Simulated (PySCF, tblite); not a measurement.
# CH₅B: Lewis adducts

Aim: compute the Lewis adducts of CH₅B (`BC`).

Programs: tblite 0.8.0 and PySCF 2.14.0, with routines of our own; each step states its level. All values are computed. Atoms count from 0.

## 1. The starting structure

7 atoms, charge 0, multiplicity 1; geometry from: start built from the parent or by distance geometry.

## 2. Relaxing the molecule with GFN2-xTB

The job: settings as JSON, then the geometry in Å.

```
{"job": {"kind": "relax", "xc": "GFN2-xTB", "basis": "xTB"}, "charge": 0, "multiplicity": 1}
B      0.910900     0.054600     0.007700
C     -0.705200    -0.080600    -0.022400
H      1.647000    -0.867400    -0.028900
H      1.280700     1.201600     0.017500
H     -1.092200     0.254300     0.988200
H     -0.918400    -1.146900    -0.225200
H     -1.116200     0.594300    -0.791200
```

Command:

```console
> OMP_NUM_THREADS=1 python redox_run.py task.json out
```

This one command runs all jobs of the session in turn.

Standard output:

```text
step      E/eV     max force
  0    -160.42525    1.432
  1    -160.51566    0.875
  2    -160.58639    0.490
  3    -160.59674    0.323
  4    -160.60360    0.239
  5    -160.60683    0.226
  6    -160.61089    0.128
  7    -160.61148    0.057
  8    -160.61180    0.049
  9    -160.61210    0.062
 10    -160.61239    0.063
 11    -160.61254    0.034
 12    -160.61261    0.027
 13    -160.61268    0.034
 14    -160.61276    0.034
 15    -160.61282    0.027
 16    -160.61284    0.016
 17    -160.61286    0.015
 18    -160.61287    0.018
 19    -160.61288    0.015
 20    -160.61289    0.009
 21    -160.59205    0.612
 22    -160.60553    0.365
 23    -160.61155    0.198
 24    -160.61302    0.124
 25    -160.61347    0.054
 26    -160.61362    0.057
 27    -160.61391    0.056
 28    -160.61403    0.045
 29    -160.61410    0.030
 30    -160.61416    0.031
 31    -160.61424    0.037
 32    -160.61430    0.030
 33    -160.61433    0.017
 34    -160.61434    0.014
 35    -160.61435    0.016
 36    -160.61437    0.016
 37    -160.61438    0.009
```

The steps of the relaxation: (not every step is listed) (the energy doesn't fall at every step)

```tsv
step	energy from step 0 (eV)	largest force (eV/Å)
0	0.0000	1.4317
1	-0.0904	0.8749
2	-0.1611	0.4896
3	-0.1715	0.3232
4	-0.1783	0.2389
5	-0.1816	0.2256
6	-0.1856	0.1277
7	-0.1862	0.0572
8	-0.1865	0.0492
10	-0.1871	0.0628
12	-0.1874	0.0274
14	-0.1875	0.0344
16	-0.1876	0.0157
18	-0.1876	0.0177
20	-0.1876	0.0094
22	-0.1803	0.3653
24	-0.1878	0.1238
26	-0.1884	0.0573
28	-0.1888	0.0454
30	-0.1889	0.0315
32	-0.1890	0.0301
33	-0.1891	0.0165
34	-0.1891	0.0145
35	-0.1891	0.0156
36	-0.1891	0.0161
37	-0.1891	0.0093
```

Distances of close pairs at the start and the end, largest changes first:

```tsv
bond	before (Å)	after (Å)	change (Å)
B0–C1	1.622	1.564	-0.058
C1–H4	1.133	1.093	-0.040
B0–H3	1.205	1.170	-0.035
C1–H5	1.106	1.087	-0.019
C1–H6	1.102	1.087	-0.015
B0–H2	1.180	1.170	-0.010
```

The end geometry stands in the next job.

## 3. Harmonic vibrations with GFN2-xTB

The job: settings as JSON, then the geometry in Å.

```
{"job": {"kind": "ir", "xc": "GFN2-xTB", "basis": "xTB"}, "charge": 0, "multiplicity": 1}
B      0.894107     0.100648    -0.004378
C     -0.658511    -0.089819    -0.028273
H      1.596667    -0.807266     0.222667
H      1.362896     1.159655    -0.171017
H     -1.013194     0.056208     0.994838
H     -0.979621    -1.087169    -0.319360
H     -1.189105     0.636621    -0.639240
```

Standard output:

```text
mode    cm-1     km/mol
  1      88.4      4.08
  2     607.4      0.05
  3     702.2      0.07
  4     882.1    251.75
  5     985.4     18.63
  6    1031.3     37.54
  7    1207.3     78.82
  8    1376.1     36.55
  9    1471.7      5.38
 10    1494.9      0.82
 11    2634.8     97.67
 12    2664.1    154.51
 13    2974.8     18.46
 14    3034.3     48.13
 15    3034.8     18.61
ZPE 144.686  H(298)-E 157.724  G(298)-E 82.938 kJ/mol  S 250.83 J/(mol K)
```

Which atoms move in the most intense modes:

```tsv
cm⁻¹	km/mol	atoms
882	251.8	B0 28 %, H3 25 %, H2 25 %, H4 11 %
985	18.6	C1 34 %, B0 32 %, H3 11 %, H2 10 %
1031	37.5	H6 21 %, H5 20 %, C1 19 %, B0 15 %
1207	78.8	H2 37 %, H3 37 %, B0 23 %
1376	36.5	H4 31 %, H5 25 %, H6 25 %, C1 18 %
2635	97.7	H2 51 %, H3 45 %
2664	154.5	H3 47 %, H2 42 %, B0 11 %
3034	48.1	H5 63 %, H6 29 %
```

## 4. Geometry optimisation at PBE0-D3(BJ)/ma-def2-SVP

The job, as its differences from that of step 3:

```diff
@@ -1,2 +1,2 @@
-{"job": {"kind": "ir", "xc": "GFN2-xTB", "basis": "xTB"}, "charge": 0, "multiplicity": 1}
+{"job": {"xc": "PBE0", "basis": "ma-def2-SVP", "d3": "d3bj", "grid": 1, "kind": "geom"}, "charge": 0, "multiplicity": 1}
 B      0.894107     0.100648    -0.004378
```

Standard output:

```text
step   0  E = -65.79662317  max force = 0.025257
step   1  E = -65.79882405  max force = 0.002951
step   2  E = -65.79887015  max force = 0.000440
step   3  E = -65.79887780  max force = 0.000256
optimisation converged
```

It took 2.6 s on 1 thread of Intel Xeon Platinum 8488C, shared host.

Relaxation path:

```tsv
step	energy from step 0 (eV)	largest force component (eV/Å)
0	0.0000	1.2988
1	-0.0599	0.1517
2	-0.0611	0.0226
3	-0.0614	0.0132
```

Close pairs (by a distance rule), those that changed most:

```tsv
bond	before (Å)	after (Å)	change (Å)
B0–H3	1.170	1.212	+0.041
B0–H2	1.170	1.212	+0.041
C1–H4	1.093	1.112	+0.020
C1–H5	1.087	1.100	+0.012
C1–H6	1.087	1.100	+0.012
B0–C1	1.564	1.553	-0.011
```

Final coordinates:

```xyz
7

B     0.8754    0.0990    0.0027
C    -0.6637   -0.0978   -0.0696
H     1.6096   -0.8278    0.2670
H     1.3712    1.1961   -0.1329
H    -0.9817    0.0619    0.9841
H    -0.9936   -1.1138   -0.3315
H    -1.2056    0.6511   -0.6653
```

```tsv
at the end point	value
point group (found at 0.08 Å tolerance)	Cs
rotational constants (GHz, main isotopes)	94.417, 21.541, 19.625
dipole moment (D)	0.73
```

## 5. Geometry optimisation with GFN2-xTB

This step treats C₃H₆O, `CC(C)=O`.

The job: settings as JSON, then the geometry in Å.

```
{"job": {"kind": "relax", "xc": "GFN2-xTB", "basis": "xTB"}, "charge": 0, "multiplicity": 1}
O      0.129700     1.443500    -1.074200
C      0.049600     0.500800    -0.376900
C     -1.259900    -0.009100     0.077100
C      1.243300    -0.231100     0.121300
H     -1.713500     0.754600     0.746000
H     -1.134100    -0.970600     0.603700
H     -1.881500    -0.094800    -0.859100
H      1.680900    -0.766200    -0.736600
H      1.980900     0.446600     0.611000
H      0.922400    -1.064300     0.842700
```

Standard output:

```text
step      E/eV     max force
  0    -367.96660    3.062
  1    -368.07877    3.054
  2    -368.15744    0.679
  3    -368.17648    0.429
  4    -368.19822    0.439
  5    -368.20628    0.217
  6    -368.21131    0.187
  7    -368.21533    0.224
  8    -368.21750    0.198
  9    -368.21874    0.100
 10    -368.21963    0.097
 11    -368.22035    0.074
 12    -368.22090    0.075
 13    -368.22144    0.076
 14    -368.22204    0.089
 15    -368.22254    0.062
 16    -368.22283    0.043
 17    -368.22302    0.049
 18    -368.22322    0.059
 19    -368.22342    0.058
 20    -368.22358    0.031
 21    -368.22368    0.031
 22    -368.22379    0.040
 23    -368.22400    0.076
 24    -368.22437    0.109
 25    -368.22492    0.119
 26    -368.22558    0.094
 27    -368.22638    0.110
 28    -368.22752    0.119
 29    -368.22939    0.192
 30    -368.23262    0.281
 31    -368.23758    0.310
 32    -368.24340    0.287
 33    -368.23577    0.494
 34    -368.24920    0.345
 35    -368.25148    0.173
 36    -368.25645    0.139
 37    -368.26034    0.213
 38    -368.26476    0.259
 39    -368.27533    0.183
 40    -368.27683    0.085
 41    -368.27771    0.120
 42    -368.27853    0.096
 43    -368.28012    0.099
 44    -368.28075    0.095
 45    -368.28194    0.068
 46    -368.28245    0.046
 47    -368.28266    0.039
 48    -368.28274    0.024
 49    -368.28281    0.031
 50    -368.28289    0.036
 51    -368.28302    0.036
 52    -368.28322    0.045
 53    -368.28342    0.037
 54    -368.28356    0.027
 55    -368.28362    0.025
 56    -368.28367    0.014
 57    -368.28372    0.018
 58    -368.28374    0.011
 59    -368.28375    0.006
```

Relaxation path: (not every step is listed)

```tsv
step	energy from step 0 (eV)	largest force (eV/Å)
0	0.0000	3.0622
1	-0.1122	3.0536
2	-0.1908	0.6792
3	-0.2099	0.4287
4	-0.2316	0.4390
5	-0.2397	0.2169
6	-0.2447	0.1871
7	-0.2487	0.2244
8	-0.2509	0.1977
12	-0.2543	0.0753
16	-0.2562	0.0432
20	-0.2570	0.0314
24	-0.2578	0.1089
28	-0.2609	0.1195
32	-0.2768	0.2871
36	-0.2898	0.1388
40	-0.3102	0.0847
44	-0.3141	0.0949
48	-0.3161	0.0237
52	-0.3166	0.0452
54	-0.3170	0.0271
55	-0.3170	0.0252
56	-0.3171	0.0136
57	-0.3171	0.0178
58	-0.3171	0.0109
59	-0.3171	0.0065
```

Distances of close pairs at the start and the end, largest changes first:

```tsv
bond	before (Å)	after (Å)	change (Å)
C3–H9	1.148	1.087	-0.061
C2–H6	1.127	1.087	-0.040
C1–C2	1.477	1.509	+0.032
C3–H8	1.115	1.087	-0.028
O0–C1	1.175	1.204	+0.028
C2–H4	1.112	1.089	-0.023
C1–C3	1.486	1.509	+0.023
C2–H5	1.103	1.087	-0.017
```

The final coordinates are the input of the step that follows.

## 6. Harmonic vibrations with GFN2-xTB

The job: settings as JSON, then the geometry in Å.

```
{"job": {"kind": "ir", "xc": "GFN2-xTB", "basis": "xTB"}, "charge": 0, "multiplicity": 1}
O      0.184353     1.501683    -1.089086
C      0.066425     0.530569    -0.388001
C     -1.273480    -0.072314    -0.045054
C      1.245613    -0.185437     0.222991
H     -1.506136     0.156551     0.993747
H     -1.247071    -1.153299    -0.155362
H     -2.049063     0.349739    -0.678322
H      1.385837    -1.135442    -0.290085
H      2.147540     0.409765     0.109568
H      1.063747    -0.392507     1.274548
```

Standard output:

```text
mode    cm-1     km/mol
  1      87.7      0.12
  2     107.5      0.30
  3     377.3      1.24
  4     486.2      0.58
  5     519.3     14.88
  6     840.2      5.10
  7     875.5      0.08
  8     930.9      4.99
  9    1058.8     35.99
 10    1067.7      4.28
 11    1198.6    171.90
 12    1366.0     44.04
 13    1372.7     28.13
 14    1447.3      2.35
 15    1456.1      9.04
 16    1458.2     11.01
 17    1467.4     15.66
 18    1783.8    341.99
 19    3019.6      1.39
 20    3021.4     12.50
 21    3039.2     10.19
 22    3041.7     10.80
 23    3059.0     15.87
 24    3060.2     15.06
ZPE 216.179  H(298)-E 232.781  G(298)-E 145.090 kJ/mol  S 294.12 J/(mol K)
```

Which atoms move in the most intense modes:

```tsv
cm⁻¹	km/mol	atoms
1059	36.0	C1 29 %, H7 13 %, H4 13 %
1199	171.9	C1 62 %, H8 10 %, H6 10 %
1366	44.0	H7 15 %, H4 15 %, H9 14 %, H5 13 %
1373	28.1	H4 15 %, H7 15 %, H5 15 %, H9 15 %
1467	15.7	H8 25 %, H6 25 %, H7 14 %, H4 14 %
1784	342.0	C1 62 %, O0 36 %
3059	15.9	H6 61 %, H8 30 %
3060	15.1	H8 59 %, H6 27 %
```

## 7. Geometry optimisation at PBE0-D3(BJ)/ma-def2-SVP

This step treats C₃H₆O, `CC(C)=O`.

The job, as its differences from that of step 6:

```diff
@@ -1,2 +1,2 @@
-{"job": {"kind": "ir", "xc": "GFN2-xTB", "basis": "xTB"}, "charge": 0, "multiplicity": 1}
+{"job": {"xc": "PBE0", "basis": "ma-def2-SVP", "d3": "d3bj", "grid": 1, "kind": "geom"}, "charge": 0, "multiplicity": 1}
 O      0.184353     1.501683    -1.089086
```

Standard output:

```text
step   0  E = -192.79843344  max force = 0.009439
step   1  E = -192.79934960  max force = 0.002218
step   2  E = -192.79935953  max force = 0.000199
optimisation converged
```

Run time: 6.9 s. Hardware: 1 thread of Intel Xeon Platinum 8488C, shared host.

The steps of the relaxation:

```tsv
step	energy from step 0 (eV)	largest force component (eV/Å)
0	0.0000	0.4854
1	-0.0249	0.1141
2	-0.0252	0.0102
```

Close pairs (by a distance rule), those that changed most:

```tsv
bond	before (Å)	after (Å)	change (Å)
C3–H9	1.087	1.101	+0.014
C2–H4	1.089	1.103	+0.014
C2–H5	1.087	1.101	+0.014
C3–H7	1.089	1.103	+0.014
C2–H6	1.087	1.097	+0.011
C3–H8	1.087	1.097	+0.011
O0–C1	1.204	1.209	+0.006
C1–C3	1.509	1.508	-0.000
```

Where it ended (Å):

```tsv
atom	x (Å)	y (Å)	z (Å)
O0	0.2119	1.5170	-1.0409
C1	0.0746	0.5240	-0.3645
C2	-1.2874	-0.0561	-0.0723
C3	1.2565	-0.1966	0.2345
H4	-1.5490	0.1590	0.9774
H5	-1.2892	-1.1513	-0.1841
H6	-2.0439	0.3952	-0.7265
H7	1.3937	-1.1607	-0.2830
H8	2.1667	0.4050	0.1185
H9	1.0850	-0.4268	1.2976
```

```tsv
at the end point	value
point group (found at 0.08 Å tolerance)	C2
rotational constants (GHz, main isotopes)	10.199, 8.557, 4.940
dipole moment (D)	3.20
```

## 8. Single point (CH₅B): wB97X-D3(BJ)/ma-def2-TZVP

Geometry: PBE0-D3(BJ)/ma-def2-SVP.

The job: settings as JSON, then the geometry in Å.

```
{"job": {"kind": "sp", "xc": "wB97X", "basis": "ma-def2-TZVP", "d3": "d3bj", "grid": 2}, "charge": 0, "multiplicity": 1}
B      0.875429     0.099023     0.002737
C     -0.663660    -0.097801    -0.069609
H      1.609618    -0.827773     0.267030
H      1.371234     1.196110    -0.132871
H     -0.981726     0.061901     0.984094
H     -0.993622    -1.113790    -0.331547
H     -1.205629     0.651111    -0.665307
```

Standard output:

```text
coarse grid: 5272 points
cycle   1  E = -66.0065803607  dE = -1.004e-01  |g| = 1.909e-01  |ddm| = 1.539e+00
cycle   2  E = -66.0159154917  dE = -9.335e-03  |g| = 9.780e-02  |ddm| = 2.290e-01
cycle   3  E = -66.0181571656  dE = -2.242e-03  |g| = 2.350e-02  |ddm| = 6.379e-02
cycle   4  E = -66.0183434509  dE = -1.863e-04  |g| = 2.617e-03  |ddm| = 2.708e-02
cycle   5  E = -66.0183475614  dE = -4.111e-06  |g| = 5.935e-04  |ddm| = 4.786e-03
final grid: 49280 points
cycle   6  E = -66.0122728344  dE = -1.703e-05  |g| = 1.986e-03  |ddm| = 2.020e-02
cycle   7  E = -66.0122735070  dE = -6.726e-07  |g| = 1.201e-03  |ddm| = 2.407e-03
cycle   8  E = -66.0122738391  dE = -3.322e-07  |g| = 1.359e-04  |ddm| = 7.140e-04
cycle   9  E = -66.0122738457  dE = -6.518e-09  |g| = 4.071e-05  |ddm| = 1.647e-04
converged SCF energy = -66.0122738457
```

Run time: 1.1 s. Hardware: 1 thread of Intel Xeon Platinum 8488C, shared host.

## 9. Geometry optimisation with GFN2-xTB

This step treats CH6B−, `[BH3-]C`.

The job: settings as JSON, then the geometry in Å.

```
{"job": {"kind": "relax", "xc": "GFN2-xTB", "basis": "xTB"}, "charge": -1, "multiplicity": 1}
B      0.891700     0.092900    -0.002500
C     -0.674400    -0.089100    -0.092600
H      1.627100    -0.835400     0.270200
H      1.368700     1.210700    -0.153500
H     -0.985000     0.058100     0.995400
H     -1.004600    -1.115500    -0.340300
H     -1.205200     0.656900    -0.676300
H      0.808500     0.503100     1.157200
```

Standard output:

```text
step      E/eV     max force
  0    -178.02316    3.839
  1    -178.47324    2.726
  2    -179.21731    2.059
  3    -179.40107    1.274
  4    -179.51702    0.630
  5    -179.56426    0.588
  6    -179.60906    0.737
  7    -179.64432    0.627
  8    -179.67487    0.479
  9    -179.69619    0.354
 10    -179.70718    0.319
 11    -179.71424    0.261
 12    -179.72026    0.191
 13    -179.72258    0.151
 14    -179.72358    0.079
 15    -179.72398    0.047
 16    -179.72417    0.036
 17    -179.72429    0.035
 18    -179.72437    0.029
 19    -179.72443    0.023
 20    -179.72449    0.028
 21    -179.72454    0.020
 22    -179.72458    0.019
 23    -179.72462    0.024
 24    -179.72470    0.041
 25    -179.72488    0.075
 26    -179.72538    0.127
 27    -179.72699    0.212
 28    -179.72182    0.434
 29    -179.73009    0.210
 30    -179.73306    0.223
 31    -179.70740    0.428
 32    -179.73448    0.213
 33    -179.72633    0.722
 34    -179.74705    0.167
 35    -179.75452    0.156
 36    -179.73916    0.883
 37    -179.76740    0.225
 38    -179.77320    0.245
 39    -179.77282    0.583
 40    -179.78329    0.175
 41    -179.78596    0.160
 42    -179.79071    0.178
 43    -179.79262    0.114
 44    -179.79505    0.091
 45    -179.79599    0.062
 46    -179.79629    0.029
 47    -179.79638    0.032
 48    -179.79644    0.027
 49    -179.79648    0.024
 50    -179.79651    0.013
 51    -179.79653    0.009
```

The steps of the relaxation: (not every step is listed)

```tsv
step	energy from step 0 (eV)	largest force (eV/Å)
0	0.0000	3.8393
1	-0.4501	2.7264
2	-1.1942	2.0592
3	-1.3779	1.2736
4	-1.4939	0.6300
5	-1.5411	0.5876
6	-1.5859	0.7366
7	-1.6212	0.6266
8	-1.6517	0.4795
11	-1.6911	0.2612
14	-1.7004	0.0793
17	-1.7011	0.0353
20	-1.7013	0.0278
23	-1.7015	0.0236
26	-1.7022	0.1269
29	-1.7069	0.2102
32	-1.7113	0.2126
35	-1.7314	0.1563
38	-1.7500	0.2445
41	-1.7628	0.1596
44	-1.7719	0.0910
46	-1.7731	0.0288
47	-1.7732	0.0318
48	-1.7733	0.0274
49	-1.7733	0.0242
50	-1.7734	0.0128
51	-1.7734	0.0085
```

Distances of close pairs at the start and the end, largest changes first:

```tsv
bond	before (Å)	after (Å)	change (Å)
B0–C1	1.579	1.649	+0.070
C1–H4	1.141	1.096	-0.045
B0–H2	1.215	1.231	+0.016
C1–H5	1.106	1.096	-0.010
C1–H6	1.086	1.096	+0.010
B0–H3	1.225	1.231	+0.006
B0–H7	1.233	1.231	-0.002
```

The end geometry stands in the next job.

## 10. Infrared spectrum with GFN2-xTB

The job: settings as JSON, then the geometry in Å.

```
{"job": {"kind": "ir", "xc": "GFN2-xTB", "basis": "xTB"}, "charge": -1, "multiplicity": 1}
B      0.899202     0.198442     0.288937
C     -0.700546    -0.080219    -0.000594
H      1.475489    -0.857349     0.551487
H      1.429173     0.701594    -0.701888
H     -1.207383    -0.524923     0.863542
H     -0.857280    -0.765455    -0.841527
H     -1.242695     0.841016    -0.242874
H      1.030897     0.968575     1.240540
```

Standard output:

```text
mode    cm-1     km/mol
  1     232.2      0.00
  2     676.5      4.34
  3     677.1      4.40
  4     817.3      3.90
  5    1022.7     87.96
  6    1022.8     87.77
  7    1188.8    402.47
  8    1267.9    134.47
  9    1268.4    134.71
 10    1372.2      3.64
 11    1562.9     11.30
 12    1563.5     11.30
 13    2022.0    714.80
 14    2022.5    714.48
 15    2170.6    282.32
 16    2899.5    270.88
 17    2899.9    270.69
 18    2930.9     89.88
ZPE 165.190  H(298)-E 177.621  G(298)-E 106.342 kJ/mol  S 239.07 J/(mol K)
```

Which atoms move in the most intense modes:

```tsv
cm⁻¹	km/mol	atoms
1189	402.5	H7 26 %, H2 26 %, H3 26 %, B0 21 %
1268	134.5	H2 43 %, H7 40 %, H3 12 %
1268	134.7	H3 51 %, H7 23 %, H2 20 %
2022	714.8	H7 60 %, H3 24 %
2022	714.5	H2 53 %, H3 38 %
2171	282.3	H3 33 %, H2 33 %, H7 32 %
2900	270.9	H5 50 %, H4 41 %
2900	270.7	H6 60 %, H4 21 %, H5 11 %
```

## 11. Optimising the geometry at PBE0-D3(BJ)/ma-def2-SVP

This step treats CH6B−, `[BH3-]C`.

The job, as its differences from that of step 10:

```diff
@@ -1,2 +1,2 @@
-{"job": {"kind": "ir", "xc": "GFN2-xTB", "basis": "xTB"}, "charge": -1, "multiplicity": 1}
+{"job": {"xc": "PBE0", "basis": "ma-def2-SVP", "d3": "d3bj", "grid": 1, "kind": "geom"}, "charge": -1, "multiplicity": 1}
 B      0.899202     0.198442     0.288937
```

Standard output:

```text
step   0  E = -66.43319184  max force = 0.010267
step   1  E = -66.43420871  max force = 0.002269
step   2  E = -66.43422636  max force = 0.000066
step   3  E = -66.43422632  max force = 0.000011
optimisation converged
```

Run time: 2.9 s. Hardware: 1 thread of Intel Xeon Platinum 8488C, shared host.

Step by step:

```tsv
step	energy from step 0 (eV)	largest force component (eV/Å)
0	0.0000	0.5280
1	-0.0277	0.1167
2	-0.0282	0.0034
3	-0.0281	0.0006
```

Close pairs (by a distance rule), those that changed most:

```tsv
bond	before (Å)	after (Å)	change (Å)
B0–H2	1.231	1.257	+0.026
B0–H3	1.231	1.257	+0.026
B0–H7	1.231	1.257	+0.026
C1–H6	1.096	1.109	+0.013
C1–H5	1.096	1.109	+0.013
C1–H4	1.096	1.109	+0.013
B0–C1	1.649	1.648	-0.001
```

The end geometry stands in the next job.

```tsv
at the end point	value
point group (found at 0.08 Å tolerance)	C3v
rotational constants (GHz, main isotopes)	68.742, 17.501, 17.501
```

## 12. Single point (CH₆B−): wB97X-D3(BJ)/ma-def2-TZVP

Geometry: PBE0-D3(BJ)/ma-def2-SVP.

The job: settings as JSON, then the geometry in Å.

```
{"job": {"kind": "sp", "xc": "wB97X", "basis": "ma-def2-TZVP", "d3": "d3bj", "grid": 2}, "charge": -1, "multiplicity": 1}
B      0.894118     0.198932     0.286497
C     -0.704645    -0.081470    -0.000015
H      1.494353    -0.872336     0.556734
H      1.445432     0.711944    -0.720345
H     -1.218448    -0.533933     0.872437
H     -0.867507    -0.773488    -0.851183
H     -1.260697     0.846987    -0.242294
H      1.043182     0.985211     1.256274
```

Standard output:

```text
coarse grid: 5896 points
cycle   1  E = -66.6104135814  dE = -2.248e-01  |g| = 3.540e-01  |ddm| = 1.610e+00
cycle   2  E = -66.6429000629  dE = -3.249e-02  |g| = 2.478e-01  |ddm| = 5.810e-01
cycle   3  E = -66.6599858047  dE = -1.709e-02  |g| = 2.368e-02  |ddm| = 1.770e-01
cycle   4  E = -66.6601712637  dE = -1.855e-04  |g| = 1.138e-02  |ddm| = 3.738e-02
cycle   5  E = -66.6602085867  dE = -3.732e-05  |g| = 1.515e-03  |ddm| = 1.151e-02
cycle   6  E = -66.6602098151  dE = -1.228e-06  |g| = 2.285e-04  |ddm| = 4.133e-03
final grid: 54648 points
cycle   7  E = -66.6545880077  dE = -1.695e-05  |g| = 2.017e-03  |ddm| = 2.141e-02
cycle   8  E = -66.6545886605  dE = -6.528e-07  |g| = 1.336e-03  |ddm| = 3.497e-03
cycle   9  E = -66.6545891231  dE = -4.626e-07  |g| = 1.450e-04  |ddm| = 8.952e-04
cycle  10  E = -66.6545891304  dE = -7.323e-09  |g| = 5.567e-05  |ddm| = 2.629e-04
converged SCF energy = -66.6545891304
```

Run time: 1.3 s. Hardware: 1 thread of Intel Xeon Platinum 8488C, shared host.

## 13. Single point (CH₆B−): wB97X-D3(BJ)/ma-def2-TZVP in dichloromethane

Geometry: PBE0-D3(BJ)/ma-def2-SVP.

The job, as its differences from that of step 12:

```diff
@@ -1,2 +1,2 @@
-{"job": {"kind": "sp", "xc": "wB97X", "basis": "ma-def2-TZVP", "d3": "d3bj", "grid": 2}, "charge": -1, "multiplicity": 1}
+{"job": {"kind": "sp", "xc": "wB97X", "basis": "ma-def2-TZVP", "d3": "d3bj", "grid": 2, "solvent": "dichloromethane"}, "charge": -1, "multiplicity": 1}
 B      0.894118     0.198932     0.286497
```

Standard output:

```text
final grid: 54648 points
cycle   1  E = -66.7406916418  dE = -1.283e-03  |g| = 1.631e-02  |ddm| = 1.324e-01
cycle   2  E = -66.7408219671  dE = -1.303e-04  |g| = 8.191e-03  |ddm| = 4.429e-02
cycle   3  E = -66.7408481633  dE = -2.620e-05  |g| = 2.864e-03  |ddm| = 1.239e-02
cycle   4  E = -66.7408537578  dE = -5.595e-06  |g| = 6.966e-04  |ddm| = 1.146e-02
cycle   5  E = -66.7408539906  dE = -2.328e-07  |g| = 1.861e-04  |ddm| = 1.550e-03
cycle   6  E = -66.7408540198  dE = -2.918e-08  |g| = 2.100e-05  |ddm| = 7.665e-04
cycle   7  E = -66.7408540204  dE = -5.806e-10  |g| = 2.942e-06  |ddm| = 1.078e-04
converged SCF energy = -66.7408540204
```

Run time: 1.6 s. Hardware: 1 thread of Intel Xeon Platinum 8488C, shared host.

(Part 1 of 4 ends here.)
